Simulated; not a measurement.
in.yaml

```yaml
crystal:
  periodic: [false, false, false]
  atoms:
    - {symbol: Ge, position_ang: [0.000000, 0.000000, 0.000000]}
    - {symbol: F, position_ang: [0.000000, 0.000000, 1.762500]}
basis:
  gaussian: {orbitals: "6-31G*", point_charges: [{charge: -1.00, position_ang: [3.635, 0.773, 0.622]}]}
magnetization: {spin_polarized: false, initial_magnetization: 3}
correlation: {method: mp2, frozen_orbitals: {Ge: 9}}
scf: {lower_state_search: off}
output: {forces: true}
```

```sh
$ dft run in.yaml --threads 1 --pin off --events-out ev --progress --plain --max-ram 2393MiB
```

(1) One thing in this input was set wrong on purpose, beside settings that are merely unusual. What is the gravest fault, and what does the program do?

## Answers

(1) Wrong frozen-orbital counts. How the run ends: refused.
```
these checks for a lower state are left out or cut short: starts, cluster_reference, orbital_swaps, neighbouring_geometries, increment
Error: "frozen_orbitals" has no count for F
```

The MP2/6-31G* run behind this (2 atoms in its input) lasted 0.03 s of wall time on one thread of Arm Neoverse V2. The host was shared, so the time is rough. The program was a development build.
